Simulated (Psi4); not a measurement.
**MP2/pcseg-2 (density fitting, density fitting for correlation, sweep point 10) run of H3O+ (oxonium)**

What is the vertical electron affinity of H3O+ (oxonium) at MP2/pcseg-2 (density fitting, density fitting for correlation, sweep point 10)? 

The calculation is run with Psi4 1.11.

**1. The system as given**

H3O+: 4 atoms, total charge +1, spin state singlet. SMILES: `[OH3+]`. The shape is that of a PBE0-D4/def2-TZVP optimisation.

Bond lengths: O1–H2 0.978 Å, O1–H3 0.978 Å, O1–H4 0.978 Å. Angles: H2–O1–H3 113.0°, H2–O1–H4 113.0°, H3–O1–H4 113.0°.

**2. The energy at MP2/pcseg-2 (density fitting, density fitting for correlation, sweep point 10)**

calc.in

```
memory 1.6 GB

molecule geom {
  1 1
  O      0.181970    -0.056700    -0.052760
  H      0.219060     0.918440     0.015140
  H     -0.408890    -0.368290    -0.767380
  H      0.007860    -0.493450     0.805020
  symmetry c1
}

set puream true
set scf_type df
set num_frozen_docc 1

E, wfn = energy("mp2/pcseg-2", return_wfn=True)
```

Run with:

```bash
$ psi4 -i calc.in -o calc.out -n 1
```

calc.out:

```text
[...]
  Running in c1 symmetry.
[...]
  Nuclear repulsion =   13.956307360664804
[...]
  Multiplicity = 1
[...]
  Nalpha       = 5
  Nbeta        = 5
[...]
    Number of basis functions: 72
[...]
   @DF-RHF iter   1:   -76.29629137904094    9.66975e-03   4.18912e-03 DIIS/ADIIS
[...]
   @DF-RHF iter   9:   -76.33903037070459   -3.21165e-12   6.43669e-09 DIIS
[...]
    Orbital Energies [Eh]
    ---------------------
    Doubly Occupied:
       1A    -20.991975     2A     -1.797312     3A     -1.134630
       4A     -1.134599     5A     -0.951440
[...]
  @DF-RHF Final Energy:   -76.33903037070459
   => Energetics <=
    Nuclear Repulsion Energy =             13.9563073606648036
    One-Electron Energy =                -128.5707644325582351
    Two-Electron Energy =                  38.2754267011888274
    Total Energy =                        -76.3390303707045916
[...]
 Multipole Moments:
 ------------------------------------------------------------------------------------
     Multipole            Electronic (a.u.)      Nuclear  (a.u.)        Total (a.u.)
 ------------------------------------------------------------------------------------
 L = 1.  Multiply by 2.5417464519 to convert [e a0] to [Debye]
 Dipole X            :         -0.0075548           -0.5737000           -0.5812547
 Dipole Y            :          0.0023813            0.1787591            0.1811404
 Dipole Z            :          0.0021664            0.1663531            0.1685196
 Magnitude           :                                                    0.6317181
[...]
```

Wall time 3.3 s (1 thread of Intel Xeon at 2.70GHz, shared host); peak memory 0.2 GiB.

**3. Doublet neutral H3O at the same level**

job.in

```
memory 1600 MB

molecule {
  0 2
  O      0.181970    -0.056700    -0.052760
  H      0.219060     0.918440     0.015140
  H     -0.408890    -0.368290    -0.767380
  H      0.007860    -0.493450     0.805020
  symmetry c1
}

set {
  basis pcseg-2
  reference uhf
  puream true
  scf_type df
  num_frozen_docc 1
  maxiter 100
}

energy_value = energy('mp2')
```

Run with:

```bash
$ psi4 job.in job.out -n 1
```

job.out:

```text
[...]
  Running in c1 symmetry.
[...]
  Nuclear repulsion =   13.956307360664804
[...]
  Multiplicity = 2
[...]
  Nalpha       = 6
  Nbeta        = 5
[...]
    Number of basis functions: 72
[...]
   @DF-UHF iter   1:   -76.45112130784577   -1.45160e-01   4.92661e-03 DIIS/ADIIS
[...]
   @DF-UHF iter  11:   -76.50356185320412   -1.68683e-11   8.00158e-09 DIIS
[...]
   @S^2 Observed:                7.522381851E-01
[...]
    Orbital Energies [Eh]
    ---------------------
    Alpha Occupied:
       1A    -20.703928     2A     -1.530964     3A     -0.852217
       4A     -0.852187     5A     -0.678185     6A     -0.168750
    Alpha Virtual:
       7A      0.092765     8A      0.092774     9A      0.343311
      10A      0.343339    11A      0.354386    12A      0.389469
      13A      0.522029    14A      0.522039    15A      0.631615
      16A      0.791602    17A      0.791667    18A      1.164207
      19A      1.164209    20A      1.168418    21A      1.194388
      22A      1.298668    23A      1.362118    24A      1.362132
      25A      1.622469    26A      1.622491    27A      1.636871
[...]
  @DF-UHF Final Energy:   -76.50356185320412
   => Energetics <=
    Nuclear Repulsion Energy =             13.9563073606648036
    One-Electron Energy =                -131.5733807281245618
    Two-Electron Energy =                  41.1135115142556273
    Total Energy =                        -76.5035618532041326
  UHF NO Occupations:
  HONO-2 :    4  A 1.9995406
  HONO-1 :    5  A 1.9995404
[...]
 Multipole Moments:
 ------------------------------------------------------------------------------------
     Multipole            Electronic (a.u.)      Nuclear  (a.u.)        Total (a.u.)
 ------------------------------------------------------------------------------------
 L = 1.  Multiply by 2.5417464519 to convert [e a0] to [Debye]
 Dipole X            :          0.5441708           -0.5737000           -0.0295292
 Dipole Y            :         -0.1695296            0.1787591            0.0092295
 Dipole Z            :         -0.1577748            0.1663531            0.0085783
 Magnitude           :                                                    0.0321052
[...]
```

It took 3.3 s on 1 thread of Intel Xeon at 2.70GHz, shared host; peak memory 0.2 GiB.

**4. Summary of results**

Level: MP2/pcseg-2 (density fitting, density fitting for correlation, sweep point 10), 1 core orbital frozen.

| quantity | value |
| --- | --- |
| singlet H3O+: total energy | -76.59010 Eh |
| singlet H3O+: HOMO energy (Hartree–Fock orbitals) | -25.89 eV |
| singlet H3O+: LUMO energy (Hartree–Fock orbitals) | -4.37 eV |
| singlet H3O+: HOMO–LUMO gap (Hartree–Fock orbitals) | 21.52 eV |
| singlet H3O+: correlation energy (1 core orbital frozen) | -251.1 mEh |
| doublet neutral H3O: total energy | -76.77416 Eh |
| doublet neutral H3O: HOMO energy (Hartree–Fock orbitals) (highest over α and β) | -4.59 eV |
| doublet neutral H3O: LUMO energy (Hartree–Fock orbitals) (lowest over α and β) | 2.07 eV |
| doublet neutral H3O: correlation energy (1 core orbital frozen) | -270.6 mEh |
| doublet neutral H3O: ⟨S²⟩ of the reference determinant | 0.752 |
| vertical electron affinity (to the doublet neutral) | 5.009 eV |

At fixed nuclei the extra electron is bound by 5.01 eV (483 kJ/mol).
